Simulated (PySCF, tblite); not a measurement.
# C3H3N3: protonation, NMR shifts, part 3 of 3

tblite 0.8.0 and PySCF 2.14.0. Atoms count from 0. Earlier steps stand in the parts before.

## 21. Single point (C₃H₄N₃+): wB97X-D3(BJ)/6-311++G(2d,2p) in 1,4-dioxane

Geometry: PBE0-D3(BJ)/def2-SVP.

The job: settings as JSON, then the geometry in Å.

```
{"job": {"kind": "sp", "xc": "wB97X", "basis": "6-311++G(2d,2p)", "d3": "d3bj", "grid": 2, "solvent": "1,4-dioxane", "scf": {"level_shift": 0.3, "max_cycle": 100}}, "charge": 1, "multiplicity": 1}
C      1.213166    -0.474190     0.219827
N      0.111827    -1.255754     0.182979
C     -1.106650    -0.684436     0.064996
N     -1.237302     0.612805    -0.011812
C     -0.112819     1.333042     0.032965
N      1.118292     0.826285     0.145525
H      2.188903    -0.965609     0.314344
H     -1.982469    -1.343664     0.035972
H     -0.207557     2.423669    -0.027838
H      0.200005    -2.273922     0.243810
```

What it wrote:

```text
final grid: 88088 points
cycle   1  E = -280.7412477256  dE =  1.852e+00  |g| = 8.386e-01  |ddm| = 2.621e+00
cycle   2  E = -280.8983066136  dE = -1.571e-01  |g| = 4.362e-01  |ddm| = 7.381e-01
cycle   3  E = -280.9316629457  dE = -3.336e-02  |g| = 8.873e-02  |ddm| = 3.401e-01
cycle   4  E = -280.9338360694  dE = -2.173e-03  |g| = 3.266e-02  |ddm| = 1.300e-01
cycle   5  E = -280.9342576190  dE = -4.215e-04  |g| = 1.083e-02  |ddm| = 4.377e-02
cycle   6  E = -280.9343350957  dE = -7.748e-05  |g| = 4.839e-03  |ddm| = 1.884e-02
cycle   7  E = -280.9343560763  dE = -2.098e-05  |g| = 2.585e-03  |ddm| = 9.580e-03
cycle   8  E = -280.9343624976  dE = -6.421e-06  |g| = 1.072e-03  |ddm| = 6.374e-03
cycle   9  E = -280.9343639928  dE = -1.495e-06  |g| = 5.069e-04  |ddm| = 3.183e-03
cycle  10  E = -280.9343643091  dE = -3.164e-07  |g| = 2.399e-04  |ddm| = 1.418e-03
cycle  11  E = -280.9343643747  dE = -6.560e-08  |g| = 1.128e-04  |ddm| = 6.267e-04
cycle  12  E = -280.9343643877  dE = -1.297e-08  |g| = 5.134e-05  |ddm| = 2.637e-04
cycle  13  E = -280.9343643901  dE = -2.407e-09  |g| = 2.227e-05  |ddm| = 1.003e-04
level shift removed, Fock matrix diagonalised once more
converged SCF energy = -280.9343643901
```

Run time: 23 s. Hardware: 1 thread of Arm Neoverse N1, shared host; peak memory 0.76 GiB.

## 22. Single point (C3H3N3): CAM-B3LYP-D3(BJ)/aug-pcseg-1

Geometry: PBE0-D3(BJ)/def2-SVP.

The job: settings as JSON, then the geometry in Å.

```
{"job": {"kind": "sp", "xc": "CAM-B3LYP", "basis": "aug-pcseg-1", "d3": "d3bj", "grid": 2}, "charge": 0, "multiplicity": 1}
C      1.174586    -0.540681     0.071799
N      0.131067    -1.353806    -0.060156
C     -1.047398    -0.738843    -0.085074
N     -1.235253     0.573889     0.009202
C     -0.118078     1.282778     0.138625
N      1.113370     0.783298     0.176079
H      2.170093    -1.001231     0.096783
H     -1.940092    -1.367673    -0.192341
H     -0.221102     2.371966     0.221468
```

What it wrote:

```text
coarse grid: 8304 points
cycle   1  E = -280.0908454975  dE =  1.292e+00  |g| = 5.222e-01  |ddm| = 5.003e+00
cycle   2  E = -280.0880551369  dE =  2.790e-03  |g| = 5.933e-01  |ddm| = 2.014e+00
cycle   3  E = -280.1564166448  dE = -6.836e-02  |g| = 3.571e-02  |ddm| = 5.868e-01
cycle   4  E = -280.1567362956  dE = -3.197e-04  |g| = 1.950e-02  |ddm| = 9.707e-02
cycle   5  E = -280.1568236193  dE = -8.732e-05  |g| = 3.956e-03  |ddm| = 3.371e-02
cycle   6  E = -280.1568289295  dE = -5.310e-06  |g| = 1.288e-03  |ddm| = 8.670e-03
final grid: 82720 points
cycle   7  E = -280.2016275873  dE = -1.759e-05  |g| = 1.940e-03  |ddm| = 4.463e-02
cycle   8  E = -280.2016280069  dE = -4.196e-07  |g| = 1.723e-03  |ddm| = 5.040e-03
cycle   9  E = -280.2016286254  dE = -6.184e-07  |g| = 2.483e-04  |ddm| = 1.668e-03
cycle  10  E = -280.2016286382  dE = -1.284e-08  |g| = 1.497e-04  |ddm| = 4.203e-04
cycle  11  E = -280.2016286429  dE = -4.638e-09  |g| = 2.592e-05  |ddm| = 1.886e-04
converged SCF energy = -280.2016286429
```

It took 10 s on 1 thread of Arm Neoverse N1, shared host; peak memory 0.63 GiB.

## 23. Single point (C3H4N3+): CAM-B3LYP-D3(BJ)/aug-pcseg-1

Geometry: PBE0-D3(BJ)/def2-SVP.

The job: settings as JSON, then the geometry in Å.

```
{"job": {"kind": "sp", "xc": "CAM-B3LYP", "basis": "aug-pcseg-1", "d3": "d3bj", "grid": 2}, "charge": 1, "multiplicity": 1}
C      1.213166    -0.474190     0.219827
N      0.111827    -1.255754     0.182979
C     -1.106650    -0.684436     0.064996
N     -1.237302     0.612805    -0.011812
C     -0.112819     1.333042     0.032965
N      1.118292     0.826285     0.145525
H      2.188903    -0.965609     0.314344
H     -1.982469    -1.343664     0.035972
H     -0.207557     2.423669    -0.027838
H      0.200005    -2.273922     0.243810
```

What it wrote:

```text
coarse grid: 8928 points
cycle   1  E = -280.3868044838  dE =  1.713e+00  |g| = 6.042e-01  |ddm| = 5.673e+00
cycle   2  E = -280.3690964759  dE =  1.771e-02  |g| = 7.386e-01  |ddm| = 2.464e+00
cycle   3  E = -280.4837599188  dE = -1.147e-01  |g| = 1.072e-01  |ddm| = 1.165e+00
cycle   4  E = -280.4860666359  dE = -2.307e-03  |g| = 3.984e-02  |ddm| = 2.106e-01
cycle   5  E = -280.4864359847  dE = -3.693e-04  |g| = 1.282e-02  |ddm| = 7.384e-02
cycle   6  E = -280.4864702149  dE = -3.423e-05  |g| = 2.113e-03  |ddm| = 1.880e-02
cycle   7  E = -280.4864717939  dE = -1.579e-06  |g| = 7.494e-04  |ddm| = 5.597e-03
final grid: 88088 points
cycle   8  E = -280.5302823302  dE = -2.113e-05  |g| = 2.760e-03  |ddm| = 6.193e-02
cycle   9  E = -280.5302826899  dE = -3.596e-07  |g| = 2.849e-03  |ddm| = 7.455e-03
cycle  10  E = -280.5302842742  dE = -1.584e-06  |g| = 3.209e-04  |ddm| = 2.823e-03
cycle  11  E = -280.5302842974  dE = -2.319e-08  |g| = 2.079e-04  |ddm| = 5.956e-04
cycle  12  E = -280.5302843071  dE = -9.643e-09  |g| = 7.557e-05  |ddm| = 3.301e-04
converged SCF energy = -280.5302843071
```

Wall time 12 s (1 thread of Arm Neoverse N1, shared host); peak memory 0.62 GiB.

## 24. Protonation: CAM-B3LYP-D3(BJ)/aug-pcseg-1

This step combines the energies above: geometries from PBE0-D3(BJ)/def2-SVP, zero-point and thermal terms from PBE0-D3(BJ)/def2-SVP.

The job: settings as JSON, then the geometry in Å.

```
{"job": {"kind": "pa", "geom": {"xc": "PBE0", "basis": "def2-SVP", "d3": "d3bj", "grid": 1}, "hess": 1, "level": {"xc": "CAM-B3LYP", "basis": "aug-pcseg-1", "d3": "d3bj"}}, "charge": 0, "multiplicity": 1}
C      1.174586    -0.540681     0.071799
N      0.131067    -1.353806    -0.060156
C     -1.047398    -0.738843    -0.085074
N     -1.235253     0.573889     0.009202
C     -0.118078     1.282778     0.138625
N      1.113370     0.783298     0.176079
H      2.170093    -1.001231     0.096783
H     -1.940092    -1.367673    -0.192341
H     -0.221102     2.371966     0.221468
```

Output (the driver's rows laid out field by field):

```text
protonation site by site, CAM-B3LYP-D3(BJ)/aug-pcseg-1 // PBE0-D3(BJ)/def2-SVP

row 1
  formula                 C3H4N3
  charge                  1
  multiplicity            1
  smiles                  c1nc[nH+]cn1
  kept                    yes
  pieces                  1
  point_group             C2v
  atom                    1
  element                 N
  electronic              862.89
  enthalpy                834.71
  free_energy             805.9
  share_gas               1.0
```

It took 22 s on 1 thread of Arm Neoverse N1, shared host; peak memory 0.62 GiB.

Energy given off on adding a proton (kJ/mol, gas phase, 298 K for the thermal columns):

```
site       product  electronic  enthalpy  free energy
  N1  c1nc[nH+]cn1       862.9     834.7        805.9
```

## 25. What came out

What follows sums up all 3 parts.

| quantity | value |
| --- | --- |
| strongest single infrared mode (GFN2-xTB) | 1554 cm⁻¹, 213 km/mol |
| zero-point energy (GFN2-xTB) | 38.9 kcal/mol |
| point group | D3h |
| rotational constants (main isotopes) | 6.50, 6.50, 3.25 GHz |
| surface potential, least and greatest | -1.29 V and 1.27 V |
| proton affinity (−ΔH), N1 (wB97X-D3(BJ)/def2-TZVP) | 854.2 kJ/mol |
| 13C shifts against TMS (PBE0/pcSseg-1, means over atoms taken as alike) | 173.0 ppm |
| 1H shifts against TMS (PBE0/pcSseg-1, means over atoms taken as alike) | 9.27 ppm |
| 15N shifts against NH3 (PBE0/pcSseg-1, means over atoms taken as alike) | 323.0 ppm |
| proton affinity (−ΔH), N1 (CAM-B3LYP-D3(BJ)/aug-pcseg-1) | 834.7 kJ/mol |

**Reading.** All 21 modes are real, so the xTB geometry is a minimum. Unscaled tight-binding wavenumbers are off by several per cent, some by more. Its intensities can rank the bands wrongly. Relaxing lowered the energy by 0.021 eV in 2 steps; the close pair that moved most is C4–H8, from 1.083 to 1.097 Å (PBE0/def2-SVP). The proton affinity (−ΔH) at N1 is 854.2 kJ/mol at wB97X-D3(BJ)/def2-TZVP; zero-point and thermal terms move it by -28.2 kJ/mol from the electronic value. At PBE0/pcSseg-1: The widest tensor belongs to N1, N3, N5: span 544 ppm, with a paramagnetic part of -389 ppm. NICS(1)zz of -26 ppm above the planar ring from C0 marks a diatropic (aromatic) ring current.
